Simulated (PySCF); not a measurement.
Gas-phase reaction: C4H6 (cyclic) ⇌ C4H6 (butadiene)

Computed with PySCF (xtb for GFN2) and rigid-rotor harmonic-oscillator thermochemistry at 1 bar. Table values come from the NASA 1993 polynomials. † marks an energy on the PBE0/def2-TZVP geometry and frequencies; other levels use their own. MP2 and CCSD(T) freeze the core. 6-31G* has spherical d functions here. All species are closed-shell singlets. B3LYP is the form with VWN-RPA correlation. MP2 isn't extrapolated to the basis-set limit; its ΔH°(298 K) is -36.3 kJ in def2-SVP and -40.3 kJ in def2-TZVPP. CCSD(T) isn't extrapolated to the basis-set limit; its ΔH°(298 K) is -47.3 kJ in def2-SVP and -49.5 kJ in def2-TZVPP. The harmonic model lacks anharmonicity and excited electronic states, which grow with temperature; levels with a mode under 35 cm⁻¹ are left out. Internal rotation in C4H6 (butadiene) is treated as a harmonic vibration of one conformer, which makes the entropy rough. The table's entry may be an old estimate for C4H6 (cyclic) (not checked at source).

```
level                ΔH°(298 K), kJ  minus table  ΔG°(2500 K), kJ
-------------------  --------------  -----------  ---------------
table                         -46.7            -           -119.1
B3LYP/6-31G*                  -50.0         -3.3           -100.1
CCSD(T)/def2-TZVPP†           -49.5         -2.8            -99.3
GFN2-xTB                       10.2         56.9            -49.2
MP2/def2-SVP†                 -36.3         10.4            -86.0
MP2/def2-TZVPP†               -40.3          6.4            -90.1
PBE/def2-SVP                  -35.5         11.2            -84.0
PBE/def2-TZVP†                -45.0          1.7            -94.8
PBE0/def2-TZVP                -36.5         10.2            -86.2
ωB97X-V/def2-TZVP†            -34.4         12.3            -84.2
```
